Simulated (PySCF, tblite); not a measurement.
# CH₃O radical: changes of charge, part 2 of 3

tblite 0.8.0 and PySCF 2.14.0. Atoms count from 0. The steps go on from the part before.

## 14. Single point (CH₃O−): PBE0-D3(BJ)/ma-def2-TZVP in N,N-dimethylformamide

Geometry: GFN2-xTB, that of another charge or spin state.

The job: settings as JSON, then the geometry in Å.

```
{"job": {"kind": "sp", "xc": "PBE0", "basis": "ma-def2-TZVP", "d3": "d3bj", "grid": 2, "solvent": "N,N-dimethylformamide"}, "charge": -1, "multiplicity": 1}
C     -0.446201     0.019526    -0.006571
O      0.799057    -0.539767     0.001718
H     -1.241052    -0.681885     0.144315
H     -0.568647     1.060666     0.225772
H      1.470765     0.146728    -0.064424
```

The program printed:

```text
final grid: 38536 points
cycle   1  E = -115.0429438138  dE = -7.368e-03  |g| = 1.326e-01  |ddm| = 1.067e+00
cycle   2  E = -115.0346686668  dE =  8.275e-03  |g| = 2.214e-01  |ddm| = 4.496e-01
cycle   3  E = -115.0482778670  dE = -1.361e-02  |g| = 7.925e-03  |ddm| = 3.197e-01
cycle   4  E = -115.0483229123  dE = -4.505e-05  |g| = 5.899e-03  |ddm| = 5.589e-02
cycle   5  E = -115.0483362780  dE = -1.337e-05  |g| = 1.721e-03  |ddm| = 2.181e-02
cycle   6  E = -115.0483399856  dE = -3.708e-06  |g| = 5.224e-04  |ddm| = 1.668e-02
cycle   7  E = -115.0483411408  dE = -1.155e-06  |g| = 1.898e-04  |ddm| = 1.441e-02
cycle   8  E = -115.0483412336  dE = -9.277e-08  |g| = 5.909e-05  |ddm| = 4.643e-03
cycle   9  E = -115.0483412392  dE = -5.570e-09  |g| = 1.634e-05  |ddm| = 1.085e-03
converged SCF energy = -115.0483412392
```

Wall time 0.85 s (1 thread of Intel Xeon 6975P-C, shared host).

## 15. Optimising the geometry with GFN2-xTB

This step treats CH₃O−, `[CH2-]O`.

The job: settings as JSON, then the geometry in Å.

```
{"job": {"kind": "relax", "xc": "GFN2-xTB", "basis": "xTB"}, "charge": -1, "multiplicity": 1}
C     -0.430000     0.013400    -0.011900
O      0.788300    -0.531100    -0.021300
H     -1.223600    -0.689500     0.147500
H     -0.571100     1.075300     0.205200
H      1.467500     0.142900    -0.053100
```

The program printed:

```text
step      E/eV     max force
  0    -210.47991    8.302
  1    -211.25006    3.501
  2    -211.50106    3.246
  3    -211.84418    2.495
  4    -211.95619    1.352
  5    -212.04591    0.976
  6    -212.10574    0.707
  7    -212.12176    0.382
  8    -212.12644    0.222
  9    -212.12790    0.130
 10    -212.12906    0.149
 11    -212.13140    0.227
 12    -212.13565    0.311
 13    -212.13969    0.326
 14    -212.14241    0.208
 15    -212.14460    0.188
 16    -212.14658    0.244
 17    -212.15021    0.288
 18    -212.15329    0.353
 19    -212.15642    0.210
 20    -212.15808    0.475
 21    -212.16054    0.175
 22    -212.16240    0.124
 23    -212.16446    0.141
 24    -212.16486    0.069
 25    -212.16512    0.064
 26    -212.16542    0.044
 27    -212.16563    0.069
 28    -212.16574    0.024
 29    -212.16576    0.017
 30    -212.16578    0.019
 31    -212.16578    0.016
 32    -212.16579    0.009
```

Step by step:

```csv
step,energy from step 0 (eV),largest force (eV/Å)
0,0.0000,8.3022
1,-0.7702,3.5009
2,-1.0212,3.2461
3,-1.3643,2.4946
4,-1.4763,1.3525
5,-1.5660,0.9762
6,-1.6258,0.7067
7,-1.6419,0.3818
8,-1.6465,0.2216
9,-1.6480,0.1299
10,-1.6492,0.1486
11,-1.6515,0.2268
12,-1.6557,0.3113
13,-1.6598,0.3255
14,-1.6625,0.2078
15,-1.6647,0.1885
16,-1.6667,0.2444
17,-1.6703,0.2878
18,-1.6734,0.3532
19,-1.6765,0.2102
20,-1.6782,0.4749
21,-1.6806,0.1753
22,-1.6825,0.1237
23,-1.6846,0.1409
24,-1.6850,0.0694
25,-1.6852,0.0637
26,-1.6855,0.0436
27,-1.6857,0.0694
28,-1.6858,0.0242
29,-1.6859,0.0166
30,-1.6859,0.0192
31,-1.6859,0.0156
32,-1.6859,0.0091
```

Distances of close pairs at the start and the end, largest changes first:

| bond | before (Å) | after (Å) | change (Å) |
| --- | --- | --- | --- |
| C0–O1 | 1.334 | 1.540 | +0.206 |
| C0–H2 | 1.072 | 1.137 | +0.065 |
| C0–H3 | 1.093 | 1.152 | +0.059 |
| O1–H4 | 0.957 | 0.962 | +0.005 |

The final coordinates are the input of the step that follows.

## 16. Vibrational analysis with GFN2-xTB

The job: settings as JSON, then the geometry in Å.

```
{"job": {"kind": "ir", "xc": "GFN2-xTB", "basis": "xTB"}, "charge": -1, "multiplicity": 1}
C     -0.466712     0.111806    -0.270670
O      0.865582    -0.425300     0.285388
H     -1.194896    -0.670705     0.115878
H     -0.690462     1.004185     0.423022
H      1.517654    -0.009013    -0.287177
```

The program printed:

```text
mode    cm-1     km/mol
  1     181.9     86.40
  2     823.4     99.89
  3    1035.0     13.47
  4    1190.7     18.14
  5    1257.6     58.72
  6    1523.5     85.52
  7    2293.6    839.22
  8    2480.3    470.64
  9    3560.6     38.82
ZPE 85.813  H(298)-E 97.643  G(298)-E 25.635 kJ/mol  S 241.51 J/(mol K)
```

The strongest bands and the atoms that carry them (share of the mass-weighted mode):

```
cm⁻¹  km/mol                      atoms
 182    86.4  H4 69 %, H2 13 %, H3 12 %
 823    99.9           C0 50 %, O1 46 %
1191    18.1           H3 82 %, C0 11 %
1258    58.7  H2 44 %, H4 35 %, C0 12 %
1524    85.5           H2 47 %, H3 45 %
2294   839.2                    H3 87 %
2480   470.6                    H2 89 %
3561    38.8                    H4 94 %
```

## 17. Single point (CH3O radical): PBE0-D3(BJ)/ma-def2-TZVP

Geometry: GFN2-xTB, that of another charge or spin state.

The job: settings as JSON, then the geometry in Å.

```
{"job": {"kind": "sp", "xc": "PBE0", "basis": "ma-def2-TZVP", "d3": "d3bj", "grid": 2}, "charge": 0, "multiplicity": 2}
C     -0.466712     0.111806    -0.270670
O      0.865582    -0.425300     0.285388
H     -1.194896    -0.670705     0.115878
H     -0.690462     1.004185     0.423022
H      1.517654    -0.009013    -0.287177
```

The program printed:

```text
coarse grid: 4032 points
cycle   1  E = -114.8677604783  dE = -6.414e-02  |g| = 4.370e-01  |ddm| = 9.814e-01
cycle   2  E = -114.6065946236  dE =  2.612e-01  |g| = 9.148e-01  |ddm| = 6.776e-01
cycle   3  E = -114.9388628786  dE = -3.323e-01  |g| = 6.218e-02  |ddm| = 4.975e-01
cycle   4  E = -114.9407254739  dE = -1.863e-03  |g| = 2.341e-02  |ddm| = 5.540e-02
cycle   5  E = -114.9410616427  dE = -3.362e-04  |g| = 7.414e-03  |ddm| = 2.150e-02
cycle   6  E = -114.9411079989  dE = -4.636e-05  |g| = 2.136e-03  |ddm| = 7.689e-03
cycle   7  E = -114.9411170302  dE = -9.031e-06  |g| = 8.711e-04  |ddm| = 4.483e-03
final grid: 38536 points
cycle   8  E = -114.9388058393  dE = -1.845e-05  |g| = 3.851e-03  |ddm| = 1.006e-02
cycle   9  E = -114.9387937469  dE =  1.209e-05  |g| = 6.868e-03  |ddm| = 4.869e-03
cycle  10  E = -114.9388115609  dE = -1.781e-05  |g| = 4.287e-04  |ddm| = 3.243e-03
cycle  11  E = -114.9388116398  dE = -7.886e-08  |g| = 1.510e-04  |ddm| = 3.436e-04
cycle  12  E = -114.9388116572  dE = -1.738e-08  |g| = 4.782e-05  |ddm| = 1.435e-04
cycle  13  E = -114.9388116613  dE = -4.134e-09  |g| = 1.764e-05  |ddm| = 9.875e-05
converged SCF energy = -114.9388116613
```

Run time: 1.5 s. Hardware: 1 thread of Intel Xeon 6975P-C, shared host.

## 18. Single point (CH3O−, [CH2-]O): PBE0-D3(BJ)/ma-def2-TZVP

Geometry: GFN2-xTB.

The job: settings as JSON, then the geometry in Å.

```
{"job": {"kind": "sp", "xc": "PBE0", "basis": "ma-def2-TZVP", "d3": "d3bj", "grid": 2}, "charge": -1, "multiplicity": 1}
C     -0.466712     0.111806    -0.270670
O      0.865582    -0.425300     0.285388
H     -1.194896    -0.670705     0.115878
H     -0.690462     1.004185     0.423022
H      1.517654    -0.009013    -0.287177
```

The program printed:

```text
coarse grid: 4032 points
cycle   1  E = -114.8312355478  dE = -2.761e-02  |g| = 7.263e-01  |ddm| = 1.415e+00
cycle   2  E = -114.2647473463  dE =  5.665e-01  |g| = 1.635e+00  |ddm| = 1.283e+01
cycle   3  E = -114.9594654138  dE = -6.947e-01  |g| = 9.161e-02  |ddm| = 1.265e+01
cycle   4  E = -114.9605500666  dE = -1.085e-03  |g| = 9.790e-02  |ddm| = 2.666e-01
cycle   5  E = -114.9629049448  dE = -2.355e-03  |g| = 1.411e-02  |ddm| = 1.025e-01
cycle   6  E = -114.9629449772  dE = -4.003e-05  |g| = 4.627e-03  |ddm| = 3.888e-02
cycle   7  E = -114.9629528362  dE = -7.859e-06  |g| = 8.095e-04  |ddm| = 2.325e-02
final grid: 38536 points
cycle   8  E = -114.9608765654  dE = -1.609e-05  |g| = 7.140e-03  |ddm| = 2.113e-02
cycle   9  E = -114.9608560531  dE =  2.051e-05  |g| = 1.261e-02  |ddm| = 1.538e-02
cycle  10  E = -114.9608864791  dE = -3.043e-05  |g| = 2.587e-04  |ddm| = 7.029e-03
cycle  11  E = -114.9608865063  dE = -2.722e-08  |g| = 1.111e-04  |ddm| = 1.232e-03
cycle  12  E = -114.9608865113  dE = -4.931e-09  |g| = 8.393e-05  |ddm| = 8.186e-04
converged SCF energy = -114.9608865113
```

Run time: 0.78 s. Hardware: 1 thread of Intel Xeon 6975P-C, shared host.

## 19. Single point (CH3O−, [CH2-]O): PBE0-D3(BJ)/ma-def2-TZVP in N,N-dimethylformamide

Geometry: GFN2-xTB.

The job: settings as JSON, then the geometry in Å.

```
{"job": {"kind": "sp", "xc": "PBE0", "basis": "ma-def2-TZVP", "d3": "d3bj", "grid": 2, "solvent": "N,N-dimethylformamide"}, "charge": -1, "multiplicity": 1}
C     -0.466712     0.111806    -0.270670
O      0.865582    -0.425300     0.285388
H     -1.194896    -0.670705     0.115878
H     -0.690462     1.004185     0.423022
H      1.517654    -0.009013    -0.287177
```

The program printed:

```text
final grid: 38536 points
cycle   1  E = -115.0699490840  dE = -3.628e-03  |g| = 6.408e-02  |ddm| = 4.249e-01
cycle   2  E = -115.0689887194  dE =  9.604e-04  |g| = 8.953e-02  |ddm| = 1.429e-01
cycle   3  E = -115.0711723124  dE = -2.184e-03  |g| = 2.290e-03  |ddm| = 7.607e-02
cycle   4  E = -115.0711759417  dE = -3.629e-06  |g| = 9.718e-04  |ddm| = 9.759e-03
cycle   5  E = -115.0711762442  dE = -3.025e-07  |g| = 8.048e-04  |ddm| = 2.612e-03
cycle   6  E = -115.0711763803  dE = -1.361e-07  |g| = 1.401e-04  |ddm| = 7.809e-04
cycle   7  E = -115.0711763902  dE = -9.933e-09  |g| = 2.233e-05  |ddm| = 4.360e-04
converged SCF energy = -115.0711763902
```

Wall time 0.67 s (1 thread of Intel Xeon 6975P-C, shared host).

## 20. Single point (CH3O− (triplet)): PBE0-D3(BJ)/ma-def2-TZVP

Geometry: GFN2-xTB, that of another charge or spin state.

The job: settings as JSON, then the geometry in Å.

```
{"job": {"kind": "sp", "xc": "PBE0", "basis": "ma-def2-TZVP", "d3": "d3bj", "grid": 2}, "charge": -1, "multiplicity": 3}
C     -0.446201     0.019526    -0.006571
O      0.799057    -0.539767     0.001718
H     -1.241052    -0.681885     0.144315
H     -0.568647     1.060666     0.225772
H      1.470765     0.146728    -0.064424
```

The program printed:

```text
coarse grid: 4032 points
cycle   1  E = -114.8707720867  dE =  1.780e-01  |g| = 4.093e-01  |ddm| = 6.133e+00
cycle   2  E = -114.7363997261  dE =  1.344e-01  |g| = 7.465e-01  |ddm| = 1.312e+01
cycle   3  E = -114.9530699968  dE = -2.167e-01  |g| = 4.763e-02  |ddm| = 1.847e+00
cycle   4  E = -114.9545356579  dE = -1.466e-03  |g| = 3.700e-02  |ddm| = 1.990e+00
cycle   5  E = -114.9553997083  dE = -8.641e-04  |g| = 5.883e-03  |ddm| = 1.047e+00
cycle   6  E = -114.9555159078  dE = -1.162e-04  |g| = 2.545e-03  |ddm| = 7.776e-01
cycle   7  E = -114.9555423075  dE = -2.640e-05  |g| = 6.492e-04  |ddm| = 3.583e-01
cycle   8  E = -114.9555457955  dE = -3.488e-06  |g| = 2.513e-04  |ddm| = 8.491e-02
final grid: 38536 points
cycle   9  E = -114.9513923055  dE = -6.828e-05  |g| = 4.301e-03  |ddm| = 1.306e+00
cycle  10  E = -114.9513874104  dE =  4.895e-06  |g| = 6.602e-03  |ddm| = 3.331e-01
cycle  11  E = -114.9514037375  dE = -1.633e-05  |g| = 5.801e-04  |ddm| = 4.610e-02
cycle  12  E = -114.9514041541  dE = -4.167e-07  |g| = 3.349e-04  |ddm| = 6.056e-02
cycle  13  E = -114.9514043251  dE = -1.710e-07  |g| = 5.450e-05  |ddm| = 4.628e-02
cycle  14  E = -114.9514043457  dE = -2.056e-08  |g| = 2.636e-05  |ddm| = 1.106e-02
cycle  15  E = -114.9514043485  dE = -2.826e-09  |g| = 1.072e-05  |ddm| = 2.019e-03
converged SCF energy = -114.9514043485
```

Run time: 1.3 s. Hardware: 1 thread of Intel Xeon 6975P-C, shared host.

## 21. Optimising the geometry with GFN2-xTB

This step treats CH₃O− (triplet).

The job: settings as JSON, then the geometry in Å.

```
{"job": {"kind": "relax", "xc": "GFN2-xTB", "basis": "xTB"}, "charge": -1, "multiplicity": 3}
C     -0.430000     0.013400    -0.011900
O      0.788300    -0.531100    -0.021300
H     -1.223600    -0.689500     0.147500
H     -0.571100     1.075300     0.205200
H      1.467500     0.142900    -0.053100
```

The program printed:

```text
step      E/eV     max force
  0    -201.11131   21.366
  1    -207.57704   12.097
  2    -209.65836    2.065
  3    -209.85928    1.508
  4    -210.09246    1.585
  5    -210.16946    1.248
  6    -210.21798    0.849
  7    -210.24227    0.482
  8    -210.24843    0.191
  9    -210.24993    0.120
 10    -210.25124    0.162
 11    -210.25284    0.193
 12    -210.25479    0.175
 13    -210.25635    0.149
 14    -210.25754    0.166
 15    -210.25880    0.190
 16    -210.26087    0.196
 17    -210.26327    0.137
 18    -210.26444    0.052
 19    -210.26466    0.019
 20    -210.26469    0.010
 21    -210.26470    0.011
 22    -210.26471    0.010
```

Along the way:

| step | energy from step 0 (eV) | largest force (eV/Å) |
| --- | --- | --- |
| 0 | 0.0000 | 21.3655 |
| 1 | -6.4657 | 12.0970 |
| 2 | -8.5470 | 2.0649 |
| 3 | -8.7480 | 1.5079 |
| 4 | -8.9811 | 1.5846 |
| 5 | -9.0581 | 1.2480 |
| 6 | -9.1067 | 0.8487 |
| 7 | -9.1310 | 0.4817 |
| 8 | -9.1371 | 0.1912 |
| 9 | -9.1386 | 0.1203 |
| 10 | -9.1399 | 0.1623 |
| 11 | -9.1415 | 0.1928 |
| 12 | -9.1435 | 0.1745 |
| 13 | -9.1450 | 0.1492 |
| 14 | -9.1462 | 0.1663 |
| 15 | -9.1475 | 0.1905 |
| 16 | -9.1496 | 0.1960 |
| 17 | -9.1520 | 0.1375 |
| 18 | -9.1531 | 0.0519 |
| 19 | -9.1533 | 0.0190 |
| 20 | -9.1534 | 0.0103 |
| 21 | -9.1534 | 0.0108 |
| 22 | -9.1534 | 0.0097 |

Distances of close pairs at the start and the end, largest changes first:

```
 bond  before (Å)  after (Å)  change (Å)
O1–H4       0.957      2.032      +1.075
C0–H2       1.072      1.108      +0.036
C0–O1       1.334      1.316      -0.019
C0–H3       1.093      1.099      +0.006
```

The next job starts from the end point, and lists it.

## 22. Infrared spectrum with GFN2-xTB

The job: settings as JSON, then the geometry in Å.

```
{"job": {"kind": "ir", "xc": "GFN2-xTB", "basis": "xTB"}, "charge": -1, "multiplicity": 3}
C     -0.588565    -0.086518    -0.091971
O      0.558849    -0.727757    -0.033048
H     -1.477754    -0.658503     0.239536
H     -0.629226     0.970319     0.207403
H      2.167862     0.513432    -0.055481
```

The program printed:

```text
mode    cm-1     km/mol
  1     334.9     26.69
  2     348.1     57.27
  3     621.4    112.80
  4     714.5     14.89
  5    1100.1      4.61
  6    1356.0     25.52
  7    1425.2     98.22
  8    2655.1    470.06
  9    2767.9    297.34
ZPE 67.729  H(298)-E 80.369  G(298)-E 4.614 kJ/mol  S 254.08 J/(mol K)
```

Which atoms move in the most intense modes:

```csv
cm⁻¹,km/mol,atoms
335,26.7,"H2 36 %, H4 34 %, H3 24 %"
348,57.3,"H4 74 %, O1 12 %"
621,112.8,H4 94 %
714,14.9,"H3 38 %, H2 35 %, C0 23 %"
1356,25.5,"C0 45 %, O1 45 %"
1425,98.2,"H2 44 %, H3 42 %, C0 14 %"
2655,470.1,H2 87 %
2768,297.3,H3 88 %
```

## 23. Single point (CH₃O radical): PBE0-D3(BJ)/ma-def2-TZVP

Geometry: GFN2-xTB, that of another charge or spin state.

The job: settings as JSON, then the geometry in Å.

```
{"job": {"kind": "sp", "xc": "PBE0", "basis": "ma-def2-TZVP", "d3": "d3bj", "grid": 2}, "charge": 0, "multiplicity": 2}
C     -0.588565    -0.086518    -0.091971
O      0.558849    -0.727757    -0.033048
H     -1.477754    -0.658503     0.239536
H     -0.629226     0.970319     0.207403
H      2.167862     0.513432    -0.055481
```

The program printed:

```text
coarse grid: 4032 points
cycle   1  E = -114.7625667579  dE =  2.118e-02  |g| = 5.251e-01  |ddm| = 1.071e+00
cycle   2  E = -114.0088714835  dE =  7.537e-01  |g| = 1.416e+00  |ddm| = 1.233e+00
cycle   3  E = -114.8857555968  dE = -8.769e-01  |g| = 2.921e-02  |ddm| = 1.009e+00
cycle   4  E = -114.8864702850  dE = -7.147e-04  |g| = 1.467e-02  |ddm| = 4.387e-02
cycle   5  E = -114.8866207306  dE = -1.504e-04  |g| = 4.035e-03  |ddm| = 1.424e-02
cycle   6  E = -114.8866448801  dE = -2.415e-05  |g| = 1.414e-03  |ddm| = 7.928e-03
cycle   7  E = -114.8866468448  dE = -1.965e-06  |g| = 7.271e-04  |ddm| = 1.744e-03
final grid: 38536 points
cycle   8  E = -114.8850927740  dE = -6.735e-06  |g| = 5.809e-03  |ddm| = 1.253e-02
cycle   9  E = -114.8850284638  dE =  6.431e-05  |g| = 1.410e-02  |ddm| = 8.880e-03
cycle  10  E = -114.8851052959  dE = -7.683e-05  |g| = 9.403e-04  |ddm| = 7.052e-03
cycle  11  E = -114.8851057081  dE = -4.122e-07  |g| = 2.359e-04  |ddm| = 6.330e-04
cycle  12  E = -114.8851058236  dE = -1.155e-07  |g| = 1.368e-04  |ddm| = 3.351e-04
cycle  13  E = -114.8851059783  dE = -1.547e-07  |g| = 7.739e-05  |ddm| = 6.730e-04
cycle  14  E = -114.8851060440  dE = -6.574e-08  |g| = 2.907e-05  |ddm| = 6.287e-04
cycle  15  E = -114.8851060493  dE = -5.282e-09  |g| = 1.207e-05  |ddm| = 1.729e-04
converged SCF energy = -114.8851060493
```

It took 1.3 s on 1 thread of Intel Xeon 6975P-C, shared host.

## 24. Single point (CH₃O− (triplet)): PBE0-D3(BJ)/ma-def2-TZVP

Geometry: GFN2-xTB.

The job: settings as JSON, then the geometry in Å.

```
{"job": {"kind": "sp", "xc": "PBE0", "basis": "ma-def2-TZVP", "d3": "d3bj", "grid": 2}, "charge": -1, "multiplicity": 3}
C     -0.588565    -0.086518    -0.091971
O      0.558849    -0.727757    -0.033048
H     -1.477754    -0.658503     0.239536
H     -0.629226     0.970319     0.207403
H      2.167862     0.513432    -0.055481
```

The program printed:

```text
coarse grid: 4032 points
cycle   1  E = -114.7487259471  dE =  3.502e-02  |g| = 5.802e-01  |ddm| = 1.147e+00
cycle   2  E = -112.3551875027  dE =  2.394e+00  |g| = 1.922e+00  |ddm| = 9.898e+00
cycle   3  E = -114.8901285061  dE = -2.535e+00  |g| = 1.518e-01  |ddm| = 9.702e+00
cycle   4  E = -114.9046787168  dE = -1.455e-02  |g| = 3.045e-02  |ddm| = 3.605e-01
cycle   5  E = -114.9052190140  dE = -5.403e-04  |g| = 1.876e-02  |ddm| = 7.042e-02
cycle   6  E = -114.9054471807  dE = -2.282e-04  |g| = 1.071e-02  |ddm| = 3.068e-02
cycle   7  E = -114.9055585664  dE = -1.114e-04  |g| = 3.134e-03  |ddm| = 2.759e-02
cycle   8  E = -114.9055795030  dE = -2.094e-05  |g| = 6.467e-04  |ddm| = 1.641e-02
cycle   9  E = -114.9055799924  dE = -4.894e-07  |g| = 2.026e-04  |ddm| = 2.029e-03
final grid: 38536 points
cycle  10  E = -114.9041217680  dE = -1.035e-05  |g| = 5.257e-03  |ddm| = 1.852e-02
cycle  11  E = -114.9040885923  dE =  3.318e-05  |g| = 1.087e-02  |ddm| = 1.057e-02
cycle  12  E = -114.9041315481  dE = -4.296e-05  |g| = 8.503e-04  |ddm| = 8.921e-03
cycle  13  E = -114.9041319040  dE = -3.559e-07  |g| = 1.300e-04  |ddm| = 1.170e-03
cycle  14  E = -114.9041319315  dE = -2.751e-08  |g| = 8.133e-05  |ddm| = 7.713e-04
cycle  15  E = -114.9041319394  dE = -7.918e-09  |g| = 1.957e-05  |ddm| = 3.985e-04
converged SCF energy = -114.9041319394
```

It took 1.5 s on 1 thread of Intel Xeon 6975P-C, shared host.

## 25. Single point (CH₃O− (triplet)): PBE0-D3(BJ)/ma-def2-TZVP in N,N-dimethylformamide

Geometry: GFN2-xTB.

The job: settings as JSON, then the geometry in Å.

```
{"job": {"kind": "sp", "xc": "PBE0", "basis": "ma-def2-TZVP", "d3": "d3bj", "grid": 2, "solvent": "N,N-dimethylformamide"}, "charge": -1, "multiplicity": 3}
C     -0.588565    -0.086518    -0.091971
O      0.558849    -0.727757    -0.033048
H     -1.477754    -0.658503     0.239536
H     -0.629226     0.970319     0.207403
H      2.167862     0.513432    -0.055481
```

The program printed:

```text
final grid: 38536 points
cycle   1  E = -115.0029509450  dE = -3.855e-03  |g| = 5.152e-02  |ddm| = 5.939e-01
cycle   2  E = -115.0005177793  dE =  2.433e-03  |g| = 9.832e-02  |ddm| = 1.116e-01
cycle   3  E = -115.0042529222  dE = -3.735e-03  |g| = 9.691e-03  |ddm| = 7.803e-02
cycle   4  E = -115.0043030712  dE = -5.015e-05  |g| = 3.096e-03  |ddm| = 1.152e-02
cycle   5  E = -115.0043181835  dE = -1.511e-05  |g| = 1.088e-03  |ddm| = 8.794e-03
cycle   6  E = -115.0043208702  dE = -2.687e-06  |g| = 3.777e-04  |ddm| = 3.486e-03
cycle   7  E = -115.0043213196  dE = -4.493e-07  |g| = 1.754e-04  |ddm| = 1.746e-03
cycle   8  E = -115.0043213942  dE = -7.468e-08  |g| = 8.612e-05  |ddm| = 6.729e-04
cycle   9  E = -115.0043214174  dE = -2.312e-08  |g| = 4.431e-05  |ddm| = 3.910e-04
cycle  10  E = -115.0043214233  dE = -5.963e-09  |g| = 1.252e-05  |ddm| = 2.405e-04
converged SCF energy = -115.0043214233
```

Wall time 1.7 s (1 thread of Intel Xeon 6975P-C, shared host).

(Continued in part 3 of 3.)
